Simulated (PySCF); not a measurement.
Isomers of C5H5N.

All values: CAM-B3LYP/def2-SVPD (PySCF) at PBE0-D3(BJ)/def2-SVP geometries, gas phase, one conformer each. Core orbitals are frozen in the response; Δα² is half the sum of the squared differences of the principal polarisabilities.

Question: Rank by vertical ionisation energy (ΔSCF), lowest first.
A. `N#CC1=CCC1`
B. `[H]/[N:6]=[CH:5]/[CH:4]=[CH:3]\[C:2]#[CH:1]` with C3–C4–C5–N6 180°
C. `[CH:1]#[C:2][CH2:3][CH2:4][C:5]#[N:6]` with C2–C3–C4–C5 180° (4-cyano-1-butyne)
D. `[CH2:1]=[CH:2]/[CH:3]=[CH:4]\[C:5]#[N:6]` with C1–C2–C3–C4 180°
E. `N#C[C@H]1[C@H]2C[C@@H]12`
F. `CC#CCC#N`

Answer: B (9.25 eV), D (9.45 eV), A (9.97 eV), F (10.21 eV), E (10.46 eV), C (10.75 eV).

Question: Rank by mean static polarisability, highest first.
A. `[H]/[N:6]=[CH:5]\[C:3]([C:2]#[CH:1])=[CH2:4]` with C2–C3–C5–N6 0°
B. `N#C[C@]12[C@@H](C2)C1`
C. `N#CC1=CCC1`
D. `[CH2:1]=[CH:2]/[CH:3]=[CH:4]\[C:5]#[N:6]` with C1–C2–C3–C4 180°
E. `C1[C@H]2[C@@H]1[C@H]2C#N`
F. `[CH:1]#[C:2][C:3]#[C:4][CH2:5][NH2:6]` with C4–C5–N6–H 180° and 63°

Answer: F (10.93 Å³), D (10.65 Å³), A (10.15 Å³), C (9.23 Å³), B (8.72 Å³), E (8.35 Å³).

Question: Rank by polarisability anisotropy Δα, highest first.
A. `C([C@@H]1[C@@H]2C[C@H]12)#N`
B. `N#C[C@]12C[C@H]1C2`
C. `[CH:1]#[C:2][CH2:3][CH2:4][C:5]#[N:6]` with C2–C3–C4–C5 180°
D. `[CH:1]#[C:2][C:3]#[C:4][CH2:5][NH2:6]` with C4–C5–N6–H 180° and 63°
E. `[H]/[N:6]=[CH:5]\[C:3]([C:2]#[CH:1])=[CH2:4]` with C2–C3–C5–N6 0°
F. `N#CC1=CCC1`

Answer: D (11.72 Å³), E (6.76 Å³), C (6.53 Å³), F (5.83 Å³), B (3.69 Å³), A (2.79 Å³).

All values together:

| SMILES | μ (D) | HOMO (eV) | LUMO (eV) | α (Å³) | Δα (Å³) | ΔSCF removal energy (eV) |
| --- | --- | --- | --- | --- | --- | --- |
| N#C[C@H]1[C@H]2C[C@@H]12 | 4.84 | -9.62 | 1.14 | 8.35 | 2.79 | 10.46 |
| C#CCCC#N | 3.59 | -9.66 | 0.85 | 9.10 | 6.53 | 10.75 |
| C=C/C=C\C#N | 4.39 | -8.66 | -1.14 | 10.65 | 9.47 | 9.45 |
| [H]/N=C\C(=C)C#C | 2.71 | -8.80 | -0.77 | 10.15 | 6.76 | 9.63 |
| [H]/N=C/C=C\C#C | 1.97 | -8.46 | -0.95 | 10.85 | 9.55 | 9.25 |
| C#CC#CCN | 1.91 | -8.34 | 0.31 | 10.93 | 11.72 | 9.19 |
| N#CC1=CCC1 | 4.55 | -9.11 | -0.35 | 9.23 | 5.83 | 9.97 |
| N#C[C@]12C[C@H]1C2 | 4.20 | -9.04 | 1.16 | 8.72 | 3.69 | 9.89 |
| CC#CCC#N | 4.25 | -9.24 | 0.91 | 9.26 | 5.66 | 10.21 |

Conformers: `[CH:1]#[C:2][CH2:3][CH2:4][C:5]#[N:6]` with C2–C3–C4–C5 180°; `[CH2:1]=[CH:2]/[CH:3]=[CH:4]\[C:5]#[N:6]` with C1–C2–C3–C4 180°; `[H]/[N:6]=[CH:5]\[C:3]([C:2]#[CH:1])=[CH2:4]` with C2–C3–C5–N6 0°; `[H]/[N:6]=[CH:5]/[CH:4]=[CH:3]\[C:2]#[CH:1]` with C3–C4–C5–N6 180°; `[CH:1]#[C:2][C:3]#[C:4][CH2:5][NH2:6]` with C4–C5–N6–H 180° and 63°.

By how much does the ΔSCF value exceed −ε(HOMO) over the species that have both?

By 0.80 to 1.09 eV, 0.87 eV on average, over 9 species.

Timing: 9 timed runs behind this (TDDFT CAM-B3LYP/def2-SVPD; inputs of 11 atoms) needed 24 s to 3 min of wall time each (median 50 s), on one thread of AMD EPYC 9R45 (where recorded). Some hosts were shared with other jobs.
